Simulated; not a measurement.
`F[C@@H]1CC[C@H]1F` and `FC1CCC1` differ in one atom or group.

PBE0-D4/def2-TZVP geometries, multiplicity 1.

```json
{"property": "HOMO–LUMO gap (PBE0/def2-TZVPP) / eV", "`F[C@@H]1CC[C@H]1F`": "9.99"}
{"property": "HOMO energy (ωB97M-V/def2-TZVPP) / eV", "`F[C@@H]1CC[C@H]1F`": "-11.21"}
{"property": "LUMO energy (PBE0/def2-TZVPP) / eV", "`F[C@@H]1CC[C@H]1F`": "1.15"}
{"property": "HOMO energy (PBE0/def2-TZVPP) / eV", "`F[C@@H]1CC[C@H]1F`": "-8.84"}
{"property": "size of the dipole moment (PBE/def2-TZVPP) / D", "`F[C@@H]1CC[C@H]1F`": "2.17"}
{"property": "LUMO energy (B3LYP/def2-TZVPP) / eV", "`F[C@@H]1CC[C@H]1F`": "0.83"}
```

(1) Give the same properties after the change, and the shifts. (Estimate.)

## Answers

(1) The program gave:
| property | `FC1CCC1` | shift |
| --- | --- | --- |
| HOMO–LUMO gap (PBE0/def2-TZVPP) / eV | 9.98 | -0.01 |
| HOMO energy (ωB97M-V/def2-TZVPP) / eV | -11.03 | 0.18 |
| LUMO energy (PBE0/def2-TZVPP) / eV | 1.30 | 0.15 |
| HOMO energy (PBE0/def2-TZVPP) / eV | -8.67 | 0.17 |
| size of the dipole moment (PBE/def2-TZVPP) / D | 1.73 | -0.44 |
| LUMO energy (B3LYP/def2-TZVPP) / eV | 0.96 | 0.13 |

Dipoles are sizes alone; their direction can turn.

B3LYP here is the variant with VWN-RPA as its local correlation; programs differ in this.

Positive LUMOs are unbound, so they and the gaps depend on the basis.

Wall times of runs on species here (12 atoms): PBE0-D4/def2-TZVPP single point (2 runs), 1.1 to 2 s each; B97M-V/def2-TZVPP single point (2 runs), 2.8 to 8 s each; PBE0-D4/def2-TZVP relaxation (2 runs), 7.5 to 17 s each; PBE0-D4/def2-TZVP vibrational analysis (2 runs), 67 to 68 s each. They ran on 4 threads of AMD EPYC 9R45 (where recorded). Some hosts were shared, and the program was a development build.
